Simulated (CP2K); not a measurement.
# SiPH5O (SMILES O[SiH2]P): PBE50/pc-1 (admm type ADMM2, lebedev grid 194, ngrids 4, radial grid 150)

Aim: the energy change on altering one bond length of SiPH5O at PBE50/pc-1 (admm type ADMM2, lebedev grid 194, ngrids 4, radial grid 150), from 2 runs. 

The calculation is run with CP2K 2026.2.

## (1) The molecule

The species is SiPH5O (8 atoms), meant as a singlet with charge 0. As SMILES, `O[SiH2]P`. The shape is that of a GFN2-xTB optimisation. This is one conformer, not always the lowest.

Bond lengths: O1–Si2 1.624 Å, Si2–P3 2.248 Å, O1–H4 0.954 Å, Si2–H5 1.466 Å, Si2–H6 1.457 Å, P3–H7 1.380 Å, P3–H8 1.382 Å. Angles: O1–Si2–P3 108.8°, O1–Si2–H5 111.1°, O1–Si2–H6 101.9°, P3–Si2–H5 106.7°, P3–Si2–H6 115.7°, Si2–O1–H4 122.5°, Si2–P3–H7 95.1°, Si2–P3–H8 96.0°, H5–Si2–H6 112.5°, H7–P3–H8 92.7°.

## (2) Energy and forces at PBE50/pc-1 (admm type ADMM2, lebedev grid 194, ngrids 4, radial grid 150)

File molecule.xyz:

```xyz
8

O     -1.682110     0.582490    -0.414440
Si    -0.145180     0.669230     0.101880
P      0.882930    -1.277370    -0.351210
H     -1.925040     0.154920    -1.231570
H      0.594740     1.713040    -0.613560
H     -0.320090     0.977200     1.514930
H      2.098530    -0.900930     0.183760
H      0.496220    -1.918590     0.810210
```

File job.inp:

```
&GLOBAL
  PROJECT_NAME job
  RUN_TYPE ENERGY_FORCE
  PRINT_LEVEL MEDIUM
&END GLOBAL

&FORCE_EVAL
  METHOD QS
  &DFT
    BASIS_SET_FILE_NAME EMSL_BASIS_SETS
    BASIS_SET_FILE_NAME BASIS_ADMM_ae
    POTENTIAL_FILE_NAME POTENTIAL
    &QS
      METHOD GAPW
      EPS_DEFAULT 1.0E-10
    &END QS
    # plane-wave cutoff in Ry
    &MGRID
      CUTOFF 220
      REL_CUTOFF 50
      NGRIDS 4
    &END MGRID
    # cluster boundary conditions
    &POISSON
      PERIODIC NONE
      POISSON_SOLVER ANALYTIC
    &END POISSON
    &SCF
      SCF_GUESS ATOMIC
      EPS_SCF 1.0E-07
      MAX_SCF 100
      ADDED_MOS 10
      &DIAGONALIZATION
        ALGORITHM STANDARD
      &END DIAGONALIZATION
      &MIXING
        METHOD DIRECT_P_MIXING
        ALPHA 0.4
      &END MIXING
    &END SCF
    # exchange and correlation
    &XC
      &XC_FUNCTIONAL
        &HYB_GGA_XC_PBE50
        &END HYB_GGA_XC_PBE50
      &END XC_FUNCTIONAL
      # exact exchange
      &HF
        FRACTION 0.5
        &SCREENING
          EPS_SCHWARZ 1.0E-09
        &END SCREENING
        &MEMORY
          MAX_MEMORY 1050
        &END MEMORY
      &END HF
    &END XC
    &AUXILIARY_DENSITY_MATRIX_METHOD
      ADMM_TYPE ADMM2
      EXCH_CORRECTION_FUNC NONE
    &END AUXILIARY_DENSITY_MATRIX_METHOD
    # extra output
    &PRINT
      &MOMENTS
        PERIODIC F
        REFERENCE COM
        MAX_MOMENT 1
      &END MOMENTS
      &MO ON
        ENERGIES T
        OCCUPATION_NUMBERS T
        NDIGITS 6
        &EACH
          QS_SCF 0
        &END EACH
        ADD_LAST NUMERIC
      &END MO
      &HIRSHFELD OFF
      &END HIRSHFELD
    &END PRINT
  &END DFT
  &SUBSYS
    # vacuum box
    &CELL
      ABC 14 13.6 12.7
      PERIODIC NONE
    &END CELL
    &TOPOLOGY
      COORD_FILE_NAME molecule.xyz
      COORD_FILE_FORMAT XYZ
      &CENTER_COORDINATES
      &END CENTER_COORDINATES
    &END TOPOLOGY
    &KIND O
      BASIS_SET ORB pc-1
      BASIS_SET AUX_FIT admm-2
      POTENTIAL ALL
      LEBEDEV_GRID 194
      RADIAL_GRID 150
    &END KIND
    &KIND Si
      BASIS_SET ORB pc-1
      BASIS_SET AUX_FIT admm-2
      POTENTIAL ALL
      LEBEDEV_GRID 194
      RADIAL_GRID 150
    &END KIND
    &KIND P
      BASIS_SET ORB pc-1
      BASIS_SET AUX_FIT admm-2
      POTENTIAL ALL
      LEBEDEV_GRID 194
      RADIAL_GRID 150
    &END KIND
    &KIND H
      BASIS_SET ORB pc-1
      BASIS_SET AUX_FIT admm-2
      POTENTIAL ALL
      LEBEDEV_GRID 194
      RADIAL_GRID 150
    &END KIND
  &END SUBSYS
  # extra output
  &PRINT
    &FORCES ON
    &END FORCES
  &END PRINT
&END FORCE_EVAL
```

Command:

```
$ OMP_NUM_THREADS=1 cp2k.psmp job.inp > job.out
```

The log of the run:

```text
CP2K| version string:                                       CP2K version 2026.2
[...]
 GLOBAL| Method name                                                        CP2K
[...]
 GLOBAL| Run type                                                   ENERGY_FORCE
[...]
 DFT| Spin restricted Kohn-Sham (RKS) calculation                            RKS
 DFT| Multiplicity                                                             1
[...]
 DFT| Charge                                                                   0
[...]
 FUNCTIONAL| HYB_GGA_XC_PBE50:
[...]
 QS| Method:                                                                GAPW
[...]
 QS| Density cutoff [a.u.]:                                                110.0
[...]
 QS| Relative density cutoff [a.u.]:                                        25.0
[...]
                             - Atoms:                                          8
[...]
                             - Spherical basis functions:                     75
[...]
 Number of electrons:                                                         42
[...]
     1 P_Mix/Diag. 0.40E+00   10.3     0.52434646      -677.9933857808 -6.78E+02
[...]
    18 DIIS/Diag.  0.74E-07    2.6     0.00000008      -708.7853749156 -4.55E-13
  *** SCF run converged in    18 steps ***
[...]
  Overlap energy of the core charge distribution:               0.00000065189791
  Self energy of the core charge distribution:               -353.23063714862354
  Core Hamiltonian energy:                                   -359.49084212558222
  Hartree energy:                                              93.63588359355164
  Exchange-correlation energy:                                 -7.56742309915924
  Hartree-Fock Exchange energy:                               -26.50914321355444
[...]
  Dipole moment [Debye]
    X=  0.4542289E+00 Y= -0.1373368E+00 Z= -0.1257476E+00  Total=      0.4909153
 ENERGY| Total FORCE_EVAL ( QS ) energy [hartree]           -708.785374915603029
 FORCES| Atomic forces [hartree/bohr]
 FORCES|   Atom     x               y               z               |f|
 FORCES|      1 -2.44791160E-02 -2.78419164E-03 -7.41389361E-03   2.57282852E-02
 FORCES|      2  7.74705066E-03 -5.95564506E-03 -2.01580332E-03   9.97747288E-03
 FORCES|      3 -1.07079503E-02 -3.07539601E-03 -1.20299826E-02   1.63963027E-02
 FORCES|      4  1.86206905E-03  1.11927478E-03 -6.88489296E-04   2.27905566E-03
 FORCES|      5  5.12186999E-03  4.50058871E-03 -7.99371460E-04   6.86497237E-03
 FORCES|      6  4.92245929E-03  2.79658016E-03  7.68581041E-03   9.54584453E-03
 FORCES|      7  1.79599650E-02  5.23352996E-03  4.06616076E-03   1.91437677E-02
 FORCES|      8 -6.93576688E-03 -9.29433202E-03  1.22101292E-02   1.68397365E-02
 FORCES| Sum    -4.50941922E-03 -7.45959111E-03  1.01456002E-03
 FORCES| Total atomic force                                       8.77551669E-03
[...]
```

Wall time 2 min (1 thread of AMD EPYC 7R43 (Zen 3), shared host); peak memory 0.95 GiB.

## (3) The distorted shape, same level

File molecule.xyz:

```xyz
8

O     -1.784911     0.777131    -0.369136
Si    -0.247981     0.863871     0.147184
P      0.882930    -1.277370    -0.351210
H     -2.027841     0.349561    -1.186266
H      0.491939     1.907681    -0.568256
H     -0.422891     1.171841     1.560234
H      2.098530    -0.900930     0.183760
H      0.496220    -1.918590     0.810210
```

File run.inp:

```
&GLOBAL
  PROJECT_NAME run
  RUN_TYPE ENERGY_FORCE
  PRINT_LEVEL MEDIUM
&END

&FORCE_EVAL
  METHOD QUICKSTEP
  &DFT
    BASIS_SET_FILE_NAME EMSL_BASIS_SETS
    BASIS_SET_FILE_NAME BASIS_ADMM_ae
    POTENTIAL_FILE_NAME POTENTIAL
    CHARGE 0
    MULTIPLICITY 1
    ! Quickstep
    &QS
      METHOD GAPW
      EPS_DEFAULT 1.0E-10
    &END
    ! plane-wave cutoff in Ry
    &MGRID
      CUTOFF 220
      REL_CUTOFF 50
      NGRIDS 4
    &END
    ! isolated system
    &POISSON
      PERIODIC NONE
      POISSON_SOLVER ANALYTIC
    &END
    &SCF
      SCF_GUESS ATOMIC
      EPS_SCF 1.0E-07
      MAX_SCF 100
      ADDED_MOS 10
      &DIAGONALIZATION
        ALGORITHM STANDARD
      &END
      &MIXING
        METHOD DIRECT_P_MIXING
        ALPHA 0.4
      &END
    &END
    ! exchange and correlation
    &XC
      &XC_FUNCTIONAL
        &HYB_GGA_XC_PBE50
        &END
      &END
      &HF
        FRACTION 0.5
        &SCREENING
          EPS_SCHWARZ 1.0E-09
          SCREEN_ON_INITIAL_P F
        &END
        &INTERACTION_POTENTIAL
          POTENTIAL_TYPE COULOMB
        &END
        &MEMORY
          MAX_MEMORY 1050
        &END
      &END
    &END
    &AUXILIARY_DENSITY_MATRIX_METHOD
      ADMM_TYPE ADMM2
      EXCH_CORRECTION_FUNC NONE
    &END
    &PRINT
      &MOMENTS
        PERIODIC F
        REFERENCE COM
        MAX_MOMENT 1
      &END
      &MO ON
        ENERGIES T
        OCCUPATION_NUMBERS T
        NDIGITS 6
        &EACH
          QS_SCF 0
        &END
        ADD_LAST NUMERIC
      &END
      &HIRSHFELD OFF
      &END
    &END
  &END
  ! structure
  &SUBSYS
    ! vacuum box
    &CELL
      ABC [angstrom] 14.1 13.8 12.7
      PERIODIC NONE
    &END
    &TOPOLOGY
      COORD_FILE_NAME molecule.xyz
      COORD_FILE_FORMAT XYZ
      &CENTER_COORDINATES
      &END
    &END
    &KIND O
      BASIS_SET ORB pc-1
      BASIS_SET AUX_FIT admm-2
      POTENTIAL ALL
      LEBEDEV_GRID 194
      RADIAL_GRID 150
    &END
    &KIND Si
      BASIS_SET ORB pc-1
      BASIS_SET AUX_FIT admm-2
      POTENTIAL ALL
      LEBEDEV_GRID 194
      RADIAL_GRID 150
    &END
    &KIND P
      BASIS_SET ORB pc-1
      BASIS_SET AUX_FIT admm-2
      POTENTIAL ALL
      LEBEDEV_GRID 194
      RADIAL_GRID 150
    &END
    &KIND H
      BASIS_SET ORB pc-1
      BASIS_SET AUX_FIT admm-2
      POTENTIAL ALL
      LEBEDEV_GRID 194
      RADIAL_GRID 150
    &END
  &END
  &PRINT
    &FORCES ON
    &END
  &END
&END
```

Command:

```
$ OMP_NUM_THREADS=1 cp2k.psmp -i run.inp -o run.out
```

The log of the run (excerpt; [...] marks lines left out):

```text
CP2K| version string:                                       CP2K version 2026.2
[...]
 GLOBAL| Method name                                                        CP2K
[...]
 GLOBAL| Run type                                                   ENERGY_FORCE
[...]
 DFT| Spin restricted Kohn-Sham (RKS) calculation                            RKS
 DFT| Multiplicity                                                             1
[...]
 DFT| Charge                                                                   0
[...]
 FUNCTIONAL| HYB_GGA_XC_PBE50:
[...]
 QS| Method:                                                                GAPW
[...]
 QS| Density cutoff [a.u.]:                                                110.0
[...]
 QS| Relative density cutoff [a.u.]:                                        25.0
[...]
                             - Atoms:                                          8
[...]
                             - Spherical basis functions:                     75
[...]
 Number of electrons:                                                         42
[...]
     1 P_Mix/Diag. 0.40E+00   12.1     0.54585683      -676.3666499991 -6.76E+02
[...]
    18 DIIS/Diag.  0.70E-07    3.0     0.00000008      -708.7773990452 -1.14E-13
  *** SCF run converged in    18 steps ***
[...]
  Overlap energy of the core charge distribution:               0.00000065164870
  Self energy of the core charge distribution:               -353.23063714862354
  Core Hamiltonian energy:                                   -359.60698430852824
  Hartree energy:                                              93.76876756972440
  Exchange-correlation energy:                                 -7.54246072099774
  Hartree-Fock Exchange energy:                               -26.48095538187389
[...]
  Dipole moment [Debye]
    X=  0.2453518E+00 Y=  0.2213504E+00 Z= -0.9171552E-01  Total=      0.3429362
 ENERGY| Total FORCE_EVAL ( QS ) energy [hartree]           -708.777399045154766
 FORCES| Atomic forces [hartree/bohr]
 FORCES|   Atom     x               y               z               |f|
 FORCES|      1 -1.75730281E-02 -2.39285729E-03 -7.27373158E-03   1.91688354E-02
[...]
```

Run time: 2.2 min. Hardware: 1 thread of AMD EPYC 7R43 (Zen 3), shared host; peak memory 0.96 GiB.

## (4) Outcome

Level: PBE50/pc-1 (admm type ADMM2, lebedev grid 194, ngrids 4, radial grid 150).

| quantity | value |
| --- | --- |
| first shape: total energy | -708.78537 Eh |
| first shape: dipole moment | 0.49 D |
| first shape: HOMO energy | -8.74 eV |
| first shape: LUMO energy | 0.89 eV |
| first shape: HOMO–LUMO gap | 9.63 eV |
| distorted shape: total energy | -708.77740 Eh |
| distorted shape: dipole moment | 0.34 D |
| distorted shape: HOMO energy | -8.52 eV |
| distorted shape: LUMO energy | 0.52 eV |
| distorted shape: HOMO–LUMO gap | 9.03 eV |
| distorted shape: largest force on an atom | 2.013 eV/Å |
| energy change with the Si2–P3 bond stretched from 2.248 to 2.472 Å | 0.217 eV |

In words: With the Si2–P3 bond stretched from 2.248 to 2.472 Å the energy rises by 0.22 eV (20.9 kJ/mol). The first shape isn't relaxed at this level, so the change isn't measured from a minimum.
